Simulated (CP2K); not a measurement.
# A workflow on quartet NH+

We compute energy and forces (quartet NH+, UCAM-B3LYP/SVP-MOLOPT-PBE-ae), then energy and forces (doublet NH+, UCAM-B3LYP/TZVPP-MOLOPT-PBE-ae), then energy and forces (quartet NH+, UCAM-B3LYP/TZVPP-MOLOPT-PBE-ae), then energy and gradient (doublet NH+, UCAM-B3LYP/QZVPP-MOLOPT-PBE-ae), then energy and gradient (quartet NH+, UCAM-B3LYP/QZVPP-MOLOPT-PBE-ae) of HN. 

Program for the calculation: CP2K 2026.2.

1 further run of the same task is left out (it didn't finish).

## Step 1: The molecule

NH+ has 2 atoms, charge +1, and is taken as a quartet. As SMILES of the parent species, `[NH+]`. Geometry: relaxed at GFN2-xTB. That shape belongs to the parent species and isn't relaxed for this state.

Bond lengths: N1–H2 1.093 Å.

## Step 2: Energy and gradient at UCAM-B3LYP/SVP-MOLOPT-PBE-ae (run 1)

The input, molecule.inp:

```
&GLOBAL
  PROJECT_NAME molecule
  RUN_TYPE ENERGY_FORCE
  PRINT_LEVEL MEDIUM
&END GLOBAL
&FORCE_EVAL
  METHOD QUICKSTEP
  &DFT
    BASIS_SET_FILE_NAME BASIS_MOLOPT_UZH
    POTENTIAL_FILE_NAME POTENTIAL
    CHARGE 1
    MULTIPLICITY 4
    UNRESTRICTED_KOHN_SHAM T
    &QS
      METHOD GAPW
      EPS_DEFAULT 1.0E-10
    &END QS
    &MGRID
      CUTOFF 280
      REL_CUTOFF 50
      NGRIDS 4
    &END MGRID
    &POISSON
      PERIODIC NONE
      POISSON_SOLVER MULTIPOLE
    &END POISSON
    &SCF
      SCF_GUESS ATOMIC
      EPS_SCF 1.0E-06
      MAX_SCF 150
      ADDED_MOS 10
      &DIAGONALIZATION
        ALGORITHM STANDARD
      &END DIAGONALIZATION
      &MIXING
        METHOD DIRECT_P_MIXING
        ALPHA 0.4
      &END MIXING
    &END SCF
    &XC
      &XC_FUNCTIONAL
        &HYB_GGA_XC_CAM_B3LYP
        &END HYB_GGA_XC_CAM_B3LYP
      &END XC_FUNCTIONAL
      &HF
        FRACTION 1.0
        &SCREENING
          EPS_SCHWARZ 1.0E-09
        &END SCREENING
        &INTERACTION_POTENTIAL
          POTENTIAL_TYPE MIX_CL
          SCALE_COULOMB 0.19
          SCALE_LONGRANGE 0.46
          OMEGA 0.33
        &END INTERACTION_POTENTIAL
        &MEMORY
          MAX_MEMORY 1750
        &END MEMORY
      &END HF
    &END XC
    &PRINT
      &MOMENTS
        PERIODIC F
        REFERENCE COM
        MAX_MOMENT 1
      &END MOMENTS
      &MO ON
        ENERGIES T
        OCCUPATION_NUMBERS T
        NDIGITS 6
        &EACH
          QS_SCF 0
        &END EACH
        ADD_LAST NUMERIC
      &END MO
      &HIRSHFELD OFF
      &END HIRSHFELD
    &END PRINT
  &END DFT
  &SUBSYS
    &CELL
      ABC 8.2 8.2 9.3
      PERIODIC NONE
    &END CELL
    &COORD
      SCALED T
      N    0.50000000   0.50000000   0.44125538
      H    0.50000000   0.50000000   0.55874462
    &END COORD
    &KIND N
      BASIS_SET SVP-MOLOPT-PBE-ae
      POTENTIAL ALL
    &END KIND
    &KIND H
      BASIS_SET SVP-MOLOPT-PBE-ae
      POTENTIAL ALL
    &END KIND
  &END SUBSYS
  &PRINT
    &FORCES ON
    &END FORCES
  &END PRINT
&END FORCE_EVAL
```

Started as:

```sh
$ OMP_NUM_THREADS=2 cp2k.psmp molecule.inp > molecule.out
```

Standard output:

```text
CP2K| version string:                                       CP2K version 2026.2
[...]
 GLOBAL| Method name                                                        CP2K
[...]
 GLOBAL| Run type                                                   ENERGY_FORCE
[...]
 DFT| Spin unrestricted (spin-polarized) Kohn-Sham calculation               UKS
 DFT| Multiplicity                                                             4
[...]
 DFT| Charge                                                                   1
[...]
 FUNCTIONAL| HYB_GGA_XC_CAM_B3LYP:
[...]
 QS| Method:                                                                GAPW
[...]
 QS| Density cutoff [a.u.]:                                                140.0
[...]
 QS| Relative density cutoff [a.u.]:                                        25.0
[...]
                             - Atoms:                                          2
[...]
                             - Spherical basis functions:                     19
[...]
 Number of electrons:                                                          5
[...]
     1 P_Mix/Diag. 0.40E+00    1.9     0.54564560       -50.7682337204 -5.08E+01
[...]
    15 DIIS/Diag.  0.14E-06    1.2     0.00000012       -54.6048068694 -4.19E-13
  *** SCF run converged in    15 steps ***
[...]
  Overlap energy of the core charge distribution:               0.00000001454772
  Self energy of the core charge distribution:                -49.21005070205399
  Core Hamiltonian energy:                                     -7.47883784919308
  Hartree energy:                                              18.03997112934097
  Exchange-correlation energy:                                 -1.62801449728970
  Hartree-Fock Exchange energy:                                -1.81510763916985
[...]
  Ideal and single determinant S**2 :                    3.750000       3.751424
[...]
                     Mulliken Population Analysis
 #  Atom  Element  Kind  Atomic population (alpha,beta) Net charge  Spin moment
       1     N        1         4.743726     1.888619     0.367655     2.855108
       2     H        2         0.256274     0.111381     0.632345     0.144892
 # Total charge and spin        5.000000     2.000000     1.000000     3.000000
[...]
  Dipole moment [Debye]
    X=  0.3407747E-10 Y=  0.3407937E-10 Z=  0.1775802E+01  Total=      1.7758015
  Decoupling Energy:                                               0.0911374510
 ENERGY| Total FORCE_EVAL ( QS ) energy [hartree]            -54.604806869396008
 FORCES| Atomic forces [hartree/bohr]
 FORCES|   Atom     x               y               z               |f|
 FORCES|      1  1.22688116E-10  1.22694905E-10 -4.40632330E-03   4.40632330E-03
 FORCES|      2  1.07606712E-11  1.07608127E-11  4.40442251E-03   4.40442251E-03
 FORCES| Sum     1.33448787E-10  1.33455717E-10 -1.90079055E-06
 FORCES| Total atomic force                                       1.90079056E-06
[...]
```

Run time: 24 s. Hardware: 2 threads of Intel Xeon Platinum 8488C (Sapphire Rapids), shared host; peak memory 0.73 GiB.

## Step 3: The doublet: energy and gradient at UCAM-B3LYP/TZVPP-MOLOPT-PBE-ae (run 2)

The input, run.inp:

```
&GLOBAL
  PROJECT_NAME run
  RUN_TYPE ENERGY_FORCE
  PRINT_LEVEL MEDIUM
&END GLOBAL

&FORCE_EVAL
  METHOD QS
  &DFT
    BASIS_SET_FILE_NAME BASIS_MOLOPT_UZH
    POTENTIAL_FILE_NAME POTENTIAL
    CHARGE 1
    MULTIPLICITY 2
    UNRESTRICTED_KOHN_SHAM T
    &QS
      METHOD GAPW
      EPS_DEFAULT 1.0E-10
    &END QS
    &MGRID
      CUTOFF 280
      REL_CUTOFF 50
      NGRIDS 4
    &END MGRID
    &POISSON
      PERIODIC NONE
      POISSON_SOLVER MULTIPOLE
    &END POISSON
    &SCF
      SCF_GUESS ATOMIC
      EPS_SCF 1.0E-06
      MAX_SCF 30
      &OT
        MINIMIZER DIIS
        PRECONDITIONER FULL_SINGLE_INVERSE
      &END OT
      &OUTER_SCF
        EPS_SCF 1.0E-06
        MAX_SCF 5
      &END OUTER_SCF
    &END SCF
    &XC
      &XC_FUNCTIONAL
        &HYB_GGA_XC_CAM_B3LYP
        &END HYB_GGA_XC_CAM_B3LYP
      &END XC_FUNCTIONAL
      &HF
        FRACTION 1.0
        &SCREENING
          EPS_SCHWARZ 1.0E-09
        &END SCREENING
        &INTERACTION_POTENTIAL
          POTENTIAL_TYPE MIX_CL
          SCALE_COULOMB 0.19
          SCALE_LONGRANGE 0.46
          OMEGA 0.33
        &END INTERACTION_POTENTIAL
        &MEMORY
          MAX_MEMORY 1750
        &END MEMORY
      &END HF
    &END XC
    &PRINT
      &MOMENTS
        PERIODIC F
        REFERENCE COM
        MAX_MOMENT 1
      &END MOMENTS
      &MO_CUBES
        NLUMO 1
        NHOMO -1
        WRITE_CUBE F
      &END MO_CUBES
      &HIRSHFELD OFF
      &END HIRSHFELD
    &END PRINT
  &END DFT
  &SUBSYS
    &CELL
      ABC 8.2 8.2 9.3
      PERIODIC NONE
    &END CELL
    &COORD
      SCALED T
      N    0.50000000   0.50000000   0.44125538
      H    0.50000000   0.50000000   0.55874462
    &END COORD
    &KIND N
      BASIS_SET TZVPP-MOLOPT-PBE-ae
      POTENTIAL ALL
    &END KIND
    &KIND H
      BASIS_SET TZVPP-MOLOPT-PBE-ae
      POTENTIAL ALL
    &END KIND
  &END SUBSYS
  &PRINT
    &FORCES ON
    &END FORCES
  &END PRINT
&END FORCE_EVAL
```

Started as:

```sh
$ OMP_NUM_THREADS=2 cp2k.psmp run.inp > run.out
```

Standard output:

```text
CP2K| version string:                                       CP2K version 2026.2
 CP2K| Input file name                                                   run.inp

[... 267 lines left out ...]
  Decoupling Energy:                                               0.0930524465
[... 53 lines left out ...]
  Decoupling Energy:                                               0.0912183926
[... 77 lines left out ...]
  Decoupling Energy:                                               0.0912159098
[... 77 lines left out ...]
  Decoupling Energy:                                               0.0912202327
[... 77 lines left out ...]
  Step     Update method      Time    Convergence         Total energy    Change
[... 53 lines left out ...]
  Decoupling Energy:                                               0.0912220946
[... 77 lines left out ...]
  Decoupling Energy:                                               0.0912220767
[... 77 lines left out ...]
  Decoupling Energy:                                               0.0912220727
[... 62 lines left out ...]
  Hartree-Fock Exchange energy:                                -1.79929294693641
[... 1 line left out ...]
  GAPW| Exc from hard and soft atomic rho1:                    -3.34904396804990
  GAPW| local Eh = 1 center integrals:                         -8.96980140351278

  Total energy:                                               -54.71005404805181

  outer SCF iter =    6 RMS gradient =   0.58E-05 energy =        -54.7100540481
  outer SCF loop FAILED to converge after    6 iterations or  180 steps

 *******************************************************************************
 *   ___                                                                       *
 *  /   \                                                                      *
 * [ABORT]                                                                     *
 *  \___/     SCF run NOT converged. To continue the calculation regardless,   *
 *    |             please set the keyword IGNORE_CONVERGENCE_FAILURE.         *
 *  O/|                                                                        *
 * /| |                                                                        *
 * / \                                                            qs_scf.F:702 *
 *******************************************************************************

 ===== Routine Calling Stack =====

            4 scf_env_do_scf
            3 qs_energies
            2 qs_forces
            1 CP2K
```

It took 4.4 min on 2 threads of Intel Xeon Platinum 8488C (Sapphire Rapids), shared host; peak memory 0.73 GiB.

No converged result was reached.

Runs 3 to 4 aren't shown in full; the table further down has their settings and results.

## Step 4: Energy and forces at UCAM-B3LYP/QZVPP-MOLOPT-PBE-ae (run 5)

The input, molecule.inp:

```
&GLOBAL
   PROJECT molecule
   RUN_TYPE ENERGY_FORCE
   PRINT_LEVEL MEDIUM
&END GLOBAL

&FORCE_EVAL
   METHOD Quickstep
   &DFT
      BASIS_SET_FILE_NAME BASIS_MOLOPT_UZH
      POTENTIAL_FILE_NAME POTENTIAL
      CHARGE 1
      MULTIPLICITY 4
      LSD T
      &QS
         METHOD GAPW
         EPS_DEFAULT 1.0E-10
      &END QS
      &MGRID
         CUTOFF 280
         REL_CUTOFF 50
         NGRIDS 4
      &END MGRID
      &POISSON
         PERIODIC NONE
         POISSON_SOLVER MULTIPOLE
      &END POISSON
      &SCF
         SCF_GUESS ATOMIC
         EPS_SCF 1.0E-06
         MAX_SCF 150
         ADDED_MOS 10
         &DIAGONALIZATION
            ALGORITHM STANDARD
         &END DIAGONALIZATION
         &MIXING
            METHOD DIRECT_P_MIXING
            ALPHA 0.4
         &END MIXING
      &END SCF
      &XC
         &XC_FUNCTIONAL
            &HYB_GGA_XC_CAM_B3LYP
            &END HYB_GGA_XC_CAM_B3LYP
         &END XC_FUNCTIONAL
         &HF
            FRACTION 1.0
            &SCREENING
               EPS_SCHWARZ 1.0E-09
            &END SCREENING
            &INTERACTION_POTENTIAL
               POTENTIAL_TYPE MIX_CL
               SCALE_COULOMB 0.19
               SCALE_LONGRANGE 0.46
               OMEGA 0.33
            &END INTERACTION_POTENTIAL
            &MEMORY
               MAX_MEMORY 1750
            &END MEMORY
         &END HF
      &END XC
      &PRINT
         &MOMENTS
            PERIODIC F
            REFERENCE COM
            MAX_MOMENT 1
         &END MOMENTS
         &MO ON
            ENERGIES T
            OCCUPATION_NUMBERS T
            NDIGITS 6
            &EACH
               QS_SCF 0
            &END EACH
            ADD_LAST NUMERIC
         &END MO
         &HIRSHFELD OFF
         &END HIRSHFELD
      &END PRINT
   &END DFT
   &SUBSYS
      &CELL
         ABC 8.2 8.2 9.3
         PERIODIC NONE
      &END CELL
      &COORD
         SCALED T
         N    0.50000000   0.50000000   0.44125538
         H    0.50000000   0.50000000   0.55874462
      &END COORD
      &KIND N
         BASIS_SET QZVPP-MOLOPT-PBE-ae
         POTENTIAL ALL
      &END KIND
      &KIND H
         BASIS_SET QZVPP-MOLOPT-PBE-ae
         POTENTIAL ALL
      &END KIND
   &END SUBSYS
   &PRINT
      &FORCES ON
      &END FORCES
   &END PRINT
&END FORCE_EVAL
```

Started as:

```sh
$ OMP_NUM_THREADS=2 cp2k.psmp molecule.inp > molecule.out
```

Standard output (excerpt; [...] marks lines left out):

```text
CP2K| version string:                                       CP2K version 2026.2
[...]
 GLOBAL| Method name                                                        CP2K
[...]
 GLOBAL| Run type                                                   ENERGY_FORCE
[...]
 DFT| Spin unrestricted (spin-polarized) Kohn-Sham calculation               UKS
 DFT| Multiplicity                                                             4
[...]
 DFT| Charge                                                                   1
[...]
 FUNCTIONAL| HYB_GGA_XC_CAM_B3LYP:
[...]
 QS| Method:                                                                GAPW
[...]
 QS| Density cutoff [a.u.]:                                                140.0
[...]
 QS| Relative density cutoff [a.u.]:                                        25.0
[...]
                             - Atoms:                                          2
[...]
                             - Spherical basis functions:                     87
[...]
 Number of electrons:                                                          5
[...]
     1 P_Mix/Diag. 0.40E+00   55.0     0.59241113       -50.8677872092 -5.09E+01
[...]
    16 DIIS/Diag.  0.57E-06    1.2     0.00000048       -54.7127421883 -6.57E-12
  *** SCF run converged in    16 steps ***
[...]
  Overlap energy of the core charge distribution:               0.00000001454772
  Self energy of the core charge distribution:                -49.21005070205399
  Core Hamiltonian energy:                                     -7.41705731966723
  Hartree energy:                                              17.60546675553961
  Exchange-correlation energy:                                 -1.63328941945391
  Hartree-Fock Exchange energy:                                -1.82461757727642
[...]
  Ideal and single determinant S**2 :                    3.750000       3.751572
[...]
                     Mulliken Population Analysis
 #  Atom  Element  Kind  Atomic population (alpha,beta) Net charge  Spin moment
       1     N        1         4.633562     1.827917     0.538521     2.805644
       2     H        2         0.366438     0.172083     0.461479     0.194356
[...]
  Dipole moment [Debye]
    X=  0.1140898E-12 Y=  0.1118185E-12 Z=  0.1787349E+01  Total=      1.7873486
  Decoupling Energy:                                               0.0909490216
 ENERGY| Total FORCE_EVAL ( QS ) energy [hartree]            -54.712742188316959
[...]
```

It took 14 min on 2 threads of Intel Xeon Platinum 8488C (Sapphire Rapids), shared host; peak memory 2.1 GiB.

## Step 5: The series

| run | level | iteration cap | solver | partner | energy (Eh) | HOMO energy (eV) | LUMO energy (eV) | ⟨S²⟩ | wall time |
| --- | --- | --- | --- | --- | --- | --- | --- | --- | --- |
| 1 | UCAM-B3LYP/SVP-MOLOPT-PBE-ae | 150 | DIAG | other spin | -54.604807 | -24.17 | -16.25 | 3.751 | 24 s |
| 2 | UCAM-B3LYP/TZVPP-MOLOPT-PBE-ae | 30 | OT | base | not converged | – | – | – | 4.4 min |
| 3 | UCAM-B3LYP/TZVPP-MOLOPT-PBE-ae | 150 | DIAG | other spin | -54.705002 | -23.66 | -16.01 | 3.751 | 4.6 min |
| 4 | UCAM-B3LYP/QZVPP-MOLOPT-PBE-ae | 30 | OT | base | not converged | – | – | – | 5.6 min |
| 5 | UCAM-B3LYP/QZVPP-MOLOPT-PBE-ae | 150 | DIAG | other spin | -54.712742 | -23.63 | -15.95 | 3.752 | 14 min |

## Step 6: What came out

| quantity | value |
| --- | --- |
| run 5, UCAM-B3LYP/QZVPP-MOLOPT-PBE-ae: total energy | -54.71274 Eh |
| run 5, UCAM-B3LYP/QZVPP-MOLOPT-PBE-ae: HOMO energy (highest over α and β) | -23.63 eV |
| run 5, UCAM-B3LYP/QZVPP-MOLOPT-PBE-ae: LUMO energy (lowest over α and β) | -15.95 eV |
| run 5, UCAM-B3LYP/QZVPP-MOLOPT-PBE-ae: ⟨S²⟩ | 3.752 |
| run 5, UCAM-B3LYP/QZVPP-MOLOPT-PBE-ae: largest force on an atom | 0.455 eV/Å |

In words: Over the runs the total energy spans 2.937 eV, nearly all of it from run 1, UCAM-B3LYP/SVP-MOLOPT-PBE-ae, which stands apart from the rest. All runs together took 28 min, the longest 14 min. 2 of the 5 runs did not end normally.
